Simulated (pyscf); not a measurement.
HB=PH + H₂ → PH₃ + BH [singlet], a concerted two-bond exchange (singlet surface; B–P, H–H broken, H–P, H–P formed). Optimised with ωB97X-D3(BJ)/def2-SVP in PySCF. Energies in kcal/mol from the separated reactants.

Small-basis levels: PySCF, no dispersion term, spherical d functions. AM1 to PM7: differences of heats of formation from MOPAC, which are fitted to 298 K values and so differ in kind from electronic energies by zero-point and thermal terms. 

```csv
level,barrier,reaction energy
HF/6-31G*,93.2,+37.1
MP2/6-31G*,92.7,+65.1
BP86/6-31G*,72.0,+62.0
B3LYP/LANL2DZ,83.9,+56.2
B3LYP/6-311+G**,74.9,+55.9
B3LYP/def2-SVP,72.9,+56.0
AM1,49.7,+41.6
PM6,74.4,+26.3
PM7,54.3,+27.6
ωB97M-D3(BJ)/def2-TZVP,76.7,+55.4
```

Against the last row the barrier runs from -27.0 (AM1) to +16.5 kcal/mol (HF/6-31G*). ωB97M-D3(BJ)/def2-TZVP has limits of its own. On the product side the descent ends in an adduct with a B–P contact, 20.3 kcal/mol under the separated species and 40.4 kcal/mol under the saddle at ωB97X-D3(BJ)/def2-TZVP. What is counted as broken (B–P) persists as a longer contact in the product adduct; parting that adduct is a step of its own. This is the saddle that the search found; another between the same sides may lie lower.
